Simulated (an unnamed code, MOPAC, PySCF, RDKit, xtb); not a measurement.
Complex: C2H4 (SMILES C=C) (first 6 atoms) with C2H2 (SMILES C#C); geometry from B3LYP-D3(BJ)/def2-TZVP, rigid monomers moved along the line of their centres of mass till C2···H9 is 3.19 Å.
(charge 0, multiplicity 1):
```xyz
10

C     -0.7172    -0.1881    -0.1177
C      0.6038    -0.0871    -0.1616
H     -1.3570     0.6850    -0.1639
H     -1.2126    -1.1480    -0.0357
H      1.2435    -0.9603    -0.1174
H      1.0992     0.8726    -0.2454
C      0.0778     0.1894     4.0313
C      0.1203     0.2882     5.2240
H      0.0402     0.1020     2.9702
H      0.1582     0.3756     6.2823
```

```json
[
 {"level": "MMFF94", "interaction energy (kcal/mol)": "-0.60", "minus MP2/CBS(aug-cc-pVDZ, aug-cc-pVTZ) + ΔCCSD(T)/aug-cc-pVDZ": "0.64", "cost": "-"},
 {"level": "UFF", "interaction energy (kcal/mol)": "-0.56", "minus MP2/CBS(aug-cc-pVDZ, aug-cc-pVTZ) + ΔCCSD(T)/aug-cc-pVDZ": "0.68", "cost": "-"},
 {"level": "GFN-FF", "interaction energy (kcal/mol)": "-0.68", "minus MP2/CBS(aug-cc-pVDZ, aug-cc-pVTZ) + ΔCCSD(T)/aug-cc-pVDZ": "0.56", "cost": "-"},
 {"level": "AM1", "interaction energy (kcal/mol)": "-0.11", "minus MP2/CBS(aug-cc-pVDZ, aug-cc-pVTZ) + ΔCCSD(T)/aug-cc-pVDZ": "1.14", "cost": "-"},
 {"level": "PM3", "interaction energy (kcal/mol)": "-0.39", "minus MP2/CBS(aug-cc-pVDZ, aug-cc-pVTZ) + ΔCCSD(T)/aug-cc-pVDZ": "0.86", "cost": "-"},
 {"level": "PM6", "interaction energy (kcal/mol)": "-0.33", "minus MP2/CBS(aug-cc-pVDZ, aug-cc-pVTZ) + ΔCCSD(T)/aug-cc-pVDZ": "0.91", "cost": "-"},
 {"level": "PM7", "interaction energy (kcal/mol)": "-0.75", "minus MP2/CBS(aug-cc-pVDZ, aug-cc-pVTZ) + ΔCCSD(T)/aug-cc-pVDZ": "0.49", "cost": "-"},
 {"level": "GFN1-xTB", "interaction energy (kcal/mol)": "-0.60", "minus MP2/CBS(aug-cc-pVDZ, aug-cc-pVTZ) + ΔCCSD(T)/aug-cc-pVDZ": "0.64", "cost": "-"},
 {"level": "HF/STO-3G (no counterpoise)", "interaction energy (kcal/mol)": "-0.32", "minus MP2/CBS(aug-cc-pVDZ, aug-cc-pVTZ) + ΔCCSD(T)/aug-cc-pVDZ": "0.92", "cost": "-"},
 {"level": "HF/3-21G (no counterpoise)", "interaction energy (kcal/mol)": "-1.87", "minus MP2/CBS(aug-cc-pVDZ, aug-cc-pVTZ) + ΔCCSD(T)/aug-cc-pVDZ": "-0.63", "cost": "-"},
 {"level": "HF/6-31G*", "interaction energy (kcal/mol)": "-0.84", "minus MP2/CBS(aug-cc-pVDZ, aug-cc-pVTZ) + ΔCCSD(T)/aug-cc-pVDZ": "0.40", "cost": "-"},
 {"level": "HF/6-31G* (no counterpoise)", "interaction energy (kcal/mol)": "-1.42", "minus MP2/CBS(aug-cc-pVDZ, aug-cc-pVTZ) + ΔCCSD(T)/aug-cc-pVDZ": "-0.18", "cost": "-"},
 {"level": "HF/aug-cc-pVTZ", "interaction energy (kcal/mol)": "-0.71", "minus MP2/CBS(aug-cc-pVDZ, aug-cc-pVTZ) + ΔCCSD(T)/aug-cc-pVDZ": "0.53", "cost": "-"},
 {"level": "PBE/def2-TZVPPD", "interaction energy (kcal/mol)": "-1.02", "minus MP2/CBS(aug-cc-pVDZ, aug-cc-pVTZ) + ΔCCSD(T)/aug-cc-pVDZ": "0.22", "cost": "×1"},
 {"level": "PBE-D3(BJ)/def2-TZVPPD", "interaction energy (kcal/mol)": "-1.49", "minus MP2/CBS(aug-cc-pVDZ, aug-cc-pVTZ) + ΔCCSD(T)/aug-cc-pVDZ": "-0.25", "cost": "×1"},
 {"level": "BP86/6-31G* (no counterpoise)", "interaction energy (kcal/mol)": "-1.14", "minus MP2/CBS(aug-cc-pVDZ, aug-cc-pVTZ) + ΔCCSD(T)/aug-cc-pVDZ": "0.10", "cost": "-"},
 {"level": "r2SCAN/def2-TZVPPD", "interaction energy (kcal/mol)": "-0.98", "minus MP2/CBS(aug-cc-pVDZ, aug-cc-pVTZ) + ΔCCSD(T)/aug-cc-pVDZ": "0.26", "cost": "×1"},
 {"level": "r2SCAN-D3(BJ)/def2-TZVPPD", "interaction energy (kcal/mol)": "-1.24", "minus MP2/CBS(aug-cc-pVDZ, aug-cc-pVTZ) + ΔCCSD(T)/aug-cc-pVDZ": "0.00", "cost": "×1"},
 {"level": "r2SCAN-D4/def2-TZVPPD", "interaction energy (kcal/mol)": "-1.20", "minus MP2/CBS(aug-cc-pVDZ, aug-cc-pVTZ) + ΔCCSD(T)/aug-cc-pVDZ": "0.04", "cost": "×1"},
 {"level": "B3LYP/3-21G (no counterpoise)", "interaction energy (kcal/mol)": "-1.85", "minus MP2/CBS(aug-cc-pVDZ, aug-cc-pVTZ) + ΔCCSD(T)/aug-cc-pVDZ": "-0.61", "cost": "-"},
 {"level": "B3LYP/6-31G*", "interaction energy (kcal/mol)": "-0.87", "minus MP2/CBS(aug-cc-pVDZ, aug-cc-pVTZ) + ΔCCSD(T)/aug-cc-pVDZ": "0.37", "cost": "-"},
 {"level": "B3LYP/6-31G* (no counterpoise)", "interaction energy (kcal/mol)": "-1.46", "minus MP2/CBS(aug-cc-pVDZ, aug-cc-pVTZ) + ΔCCSD(T)/aug-cc-pVDZ": "-0.22", "cost": "-"},
 {"level": "B3LYP/def2-TZVPPD", "interaction energy (kcal/mol)": "-0.65", "minus MP2/CBS(aug-cc-pVDZ, aug-cc-pVTZ) + ΔCCSD(T)/aug-cc-pVDZ": "0.59", "cost": "×2"},
 {"level": "B3LYP-D3(BJ)/def2-TZVPPD", "interaction energy (kcal/mol)": "-1.34", "minus MP2/CBS(aug-cc-pVDZ, aug-cc-pVTZ) + ΔCCSD(T)/aug-cc-pVDZ": "-0.10", "cost": "×2"},
 {"level": "PBE0/def2-TZVPPD", "interaction energy (kcal/mol)": "-1.01", "minus MP2/CBS(aug-cc-pVDZ, aug-cc-pVTZ) + ΔCCSD(T)/aug-cc-pVDZ": "0.23", "cost": "×1"},
 {"level": "PBE0-D3(BJ)/def2-TZVPPD", "interaction energy (kcal/mol)": "-1.49", "minus MP2/CBS(aug-cc-pVDZ, aug-cc-pVTZ) + ΔCCSD(T)/aug-cc-pVDZ": "-0.25", "cost": "×1"},
 {"level": "PBE0-D4/def2-TZVPPD", "interaction energy (kcal/mol)": "-1.44", "minus MP2/CBS(aug-cc-pVDZ, aug-cc-pVTZ) + ΔCCSD(T)/aug-cc-pVDZ": "-0.20", "cost": "×1"},
 {"level": "M06-2X/6-31G* (no counterpoise)", "interaction energy (kcal/mol)": "-1.64", "minus MP2/CBS(aug-cc-pVDZ, aug-cc-pVTZ) + ΔCCSD(T)/aug-cc-pVDZ": "-0.40", "cost": "-"},
 {"level": "wB97X-V/def2-TZVPPD", "interaction energy (kcal/mol)": "-1.27", "minus MP2/CBS(aug-cc-pVDZ, aug-cc-pVTZ) + ΔCCSD(T)/aug-cc-pVDZ": "-0.03", "cost": "×3"},
 {"level": "wB97M-V/def2-TZVPPD", "interaction energy (kcal/mol)": "-1.23", "minus MP2/CBS(aug-cc-pVDZ, aug-cc-pVTZ) + ΔCCSD(T)/aug-cc-pVDZ": "0.01", "cost": "×3"},
 {"level": "MP2/6-31G*", "interaction energy (kcal/mol)": "-1.07", "minus MP2/CBS(aug-cc-pVDZ, aug-cc-pVTZ) + ΔCCSD(T)/aug-cc-pVDZ": "0.17", "cost": "-"},
 {"level": "MP2/6-31G* (no counterpoise)", "interaction energy (kcal/mol)": "-1.80", "minus MP2/CBS(aug-cc-pVDZ, aug-cc-pVTZ) + ΔCCSD(T)/aug-cc-pVDZ": "-0.56", "cost": "-"},
 {"level": "MP2/aug-cc-pVDZ", "interaction energy (kcal/mol)": "-1.22", "minus MP2/CBS(aug-cc-pVDZ, aug-cc-pVTZ) + ΔCCSD(T)/aug-cc-pVDZ": "0.02", "cost": "-"},
 {"level": "MP2/aug-cc-pVTZ", "interaction energy (kcal/mol)": "-1.30", "minus MP2/CBS(aug-cc-pVDZ, aug-cc-pVTZ) + ΔCCSD(T)/aug-cc-pVDZ": "-0.06", "cost": "×1"},
 {"level": "MP2/CBS(aug-cc-pVDZ, aug-cc-pVTZ)", "interaction energy (kcal/mol)": "-1.34", "minus MP2/CBS(aug-cc-pVDZ, aug-cc-pVTZ) + ΔCCSD(T)/aug-cc-pVDZ": "-0.10", "cost": "-"},
 {"level": "SCS-MP2/aug-cc-pVDZ", "interaction energy (kcal/mol)": "-1.03", "minus MP2/CBS(aug-cc-pVDZ, aug-cc-pVTZ) + ΔCCSD(T)/aug-cc-pVDZ": "0.22", "cost": "-"},
 {"level": "SCS-MP2/aug-cc-pVTZ", "interaction energy (kcal/mol)": "-1.10", "minus MP2/CBS(aug-cc-pVDZ, aug-cc-pVTZ) + ΔCCSD(T)/aug-cc-pVDZ": "0.14", "cost": "-"},
 {"level": "CCSD/aug-cc-pVDZ", "interaction energy (kcal/mol)": "-1.03", "minus MP2/CBS(aug-cc-pVDZ, aug-cc-pVTZ) + ΔCCSD(T)/aug-cc-pVDZ": "0.21", "cost": "-"},
 {"level": "CCSD(T)/aug-cc-pVDZ", "interaction energy (kcal/mol)": "-1.12", "minus MP2/CBS(aug-cc-pVDZ, aug-cc-pVTZ) + ΔCCSD(T)/aug-cc-pVDZ": "0.12", "cost": "×9"},
 {"level": "MP2/CBS(aug-cc-pVDZ, aug-cc-pVTZ) + ΔCCSD(T)/aug-cc-pVDZ", "interaction energy (kcal/mol)": "-1.24", "minus MP2/CBS(aug-cc-pVDZ, aug-cc-pVTZ) + ΔCCSD(T)/aug-cc-pVDZ": "0.00", "cost": "×10"}
]
```

 The comparison column counts from a level with limits of its own.

The rows run from -1.87 (HF/3-21G (no counterpoise)) to -0.11 kcal/mol (AM1). From aug-cc-pVDZ to aug-cc-pVTZ MP2 changes by -0.08. The dispersion term adds -0.48 in PBE-D3(BJ), -0.26 in r2SCAN-D3(BJ), -0.22 in r2SCAN-D4. The 6 functionals in def2-TZVPPD without D3 or D4 span 0.62, from wB97X-V to B3LYP.

Counterpoise-corrected where a basis set is named; no monomer relaxation. Rows marked so take none. RDKit's UFF carries no charges.

Correlated levels freeze the cores. CBS(a, b) extrapolates the correlation energy as X⁻³ and adds the Hartree–Fock energy of set b. Rows in 3-21G, 6-31G*, STO-3G carry no dispersion term and start afresh at each structure (6-31G* with six Cartesian d functions). MP2/6-31G* freezes PySCF's default core. The state that AM1, PM3, PM6, PM7 reach isn't checked; PM7 holds dispersion and hydrogen-bond terms.

Run with the unnamed code with Gaussian orbitals; MOPAC for AM1, PM3, PM6, PM7 (differences of heats of formation); PySCF for 3-21G rows, 6-31G* rows, STO-3G rows, the dispersion terms; RDKit for the force fields; xtb for the GFN methods.

Costs are rough ratios of core time to PBE/def2-TZVPPD (about 10 s over the structures, on one shared machine); a dash marks a level with no comparable run of its own.
